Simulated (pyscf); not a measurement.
PySCF, gas phase, ωB97X-D3(BJ)/def2-SVP geometries. Correlated levels are frozen-core, on RHF or UHF. ΔMP2 is the change of the MP2 total energy from the triple- to the quadruple-zeta basis.

Problem. For HO–Al (SMILES [OH][Al]) [singlet] + H₂C=CH₂ (SMILES C=C) → C₂H₅AlO (SMILES [OH][Al]1[CH2][CH2]1), a cycloaddition (singlet surface; none broken, Al–C, Al–C formed), PBE/def2-TZVP gives ΔE‡ = 91.9 kJ/mol and ΔE = +25.1 kJ/mol (zero: the separated reactants). In which direction and how far do B3LYP-D3(BJ)/def2-TZVP, PBE0-D3(BJ)/def2-TZVP, CCSD(T)/def2-TZVPP + ΔMP2(QZVPP) move these?

Solution. B3LYP-D3(BJ): ΔE‡ = 125.8 kJ/mol, ΔE = +45.3 kJ/mol; PBE0-D3(BJ): ΔE‡ = 99.0 kJ/mol, ΔE = +13.6 kJ/mol; CCSD(T): ΔE‡ = 121.9 kJ/mol, ΔE = +31.9 kJ/mol. PBE's barrier lies under all of them, by 7.0 to 33.9 kJ/mol. Its reaction energy lies among theirs. cyclic C₂H₅AlO (SMILES [OH][Al]1[CH2][CH2]1) lies 96.9 kJ/mol over its isomer H₂C=CH–AlH–OH (electronic energy, ωB97M-D3(BJ)/def2-TZVP). One saddle was located; it need not be the lowest between these sides. A restricted solution here is unstable towards spin polarisation, so biradical character is likely and single-reference numbers are less safe. The CCSD(T) − MP2 part came from the unnamed code, without density fitting, on the same reference.
